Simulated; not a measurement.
The input, for the program:

```yaml
crystal:
  periodic: [false, false, false]
  atoms:
    - {symbol: Al, position_ang: [0.000000, 0.000000, 1.587667]}
    - {symbol: N, position_ang: [0.000000, 0.000000, -0.204933]}
    - {symbol: C, position_ang: [0.000000, 0.000000, -1.382733]}
basis:
  gaussian: {orbitals: cc-pVDZ}
magnetization: {spin_polarized: true, initial_magnetization: 2}
hamiltonian: {xc: {name: PBE0}}
output: {orbitals: {seedname: orbitals}}
```

```sh
$ dft run in.yaml --threads 1 --pin off --events-out ev --progress --plain --max-ram 2393MiB
```

Question: Roughly how long does this take on 1 thread of Arm Neoverse V1, shared host, and how much host memory?

Answer: 2 s wall and 0.1 GiB.

```
453 factors; integrals over basis functions are off by at most 9.7e-4 eV
mean field evaluation 1: about -9103.0041 eV, gradient 3.8e1 eV
mean field evaluation 2: about -8979.9757 eV, gradient 1.2e2 eV
mean field evaluation 4: about -9110.0248 eV, gradient 2.4e1 eV
mean field evaluation 8: about -9114.1796 eV, gradient 3.9e-1 eV
mean field evaluation 16: about -9114.1823 eV, gradient 1.9e-4 eV
mean field -9114.18231711 eV, -334.9400223390 hartree, gradient 9.1e-6 eV, S^2 2.002353; 1 other end points of the search recorded, 0 dependent functions left out
reference -9114.18234098 eV, -334.9400232163 hartree; 14, 12 occupied and 32, 34 virtual orbitals, 453 factors
Total energy: -9114.18234098 eV, -334.9400232163 hartree
```
